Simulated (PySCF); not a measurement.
Gas-phase reaction: 2 Al + 3 H2 + 3 O2 → 2 Al(OH)3

Energies from PySCF (xtb for GFN2), thermal terms from the rigid-rotor harmonic-oscillator model, ideal gas at 1 bar. † marks an energy on the PBE0/def2-TZVP geometry and frequencies; other levels use their own. MP2 freezes the core. 6-31G* has spherical d functions here. Open shells (unrestricted): Al (multiplicity 2), O2 (multiplicity 3); the rest are closed-shell singlets. GFN2 has no spin-polarisation term. Spin-orbit splitting is ignored; it lowers the true energy and changes the entropy of Al. Al(OH)3: computed as isolated molecules; such fragments, hydroxides, amides, oligomers or adducts are transient or little studied in the gas. MP2 isn't extrapolated to the basis-set limit.

MP2/def2-SVP† gives ΔH°(298 K) = -2498 kJ.

Problem. What do PBE0/def2-SVP†, GFN2-xTB, HF/6-31G* give?

Solution. PBE0/def2-SVP†: -2390 kJ; GFN2-xTB: -3789 kJ; HF/6-31G*: -2126 kJ. For scale, ΔH°(298 K) is -2498 kJ at this level, -2563 kJ at ωB97M-V/def2-TZVP†, and runs from -3789 to -2126 kJ over the 20 levels computed.
